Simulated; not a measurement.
Diamond-structure Ge: smallest direct gap on the k points sampled by level of theory

No measured gap is used here.

| level (code) | value (eV) |
|---|---|
| PBE | 0.03 |
| r²SCAN+SOC | 0.35 |
| B3LYP (VWN-RPA form) | 0.83 |
| PBE0 | 1.38 |
| r²SCAN0 | 1.56 |
| G0W0@HSE06 | 1.00 |
| G0W0@r²SCAN | 0.80 ± 0.01 |

Computed values are for a static lattice. Levels without +SOC have no spin–orbit coupling; where heavier elements are present it shifts gaps, mostly down, and can invert bands.  A ± on a computed value is a rough bar: the spread of its extrapolation, a floor set from checks against published values, or a statistical error. G0W0@HSE06, G0W0@r²SCAN: filled d or f shells below the valence bands can shift G0W0 gaps through exchange with them, which wasn't tested here. G0W0@HSE06: GW on a hybrid start was not checked against another program. Values are at the measured cell. Cutoffs and k meshes differ between the levels. The program's density-functional and Hartree–Fock values are scalar-relativistic unless marked +SOC, with PAW data made under PBE.

The program is a code for electronic structure.
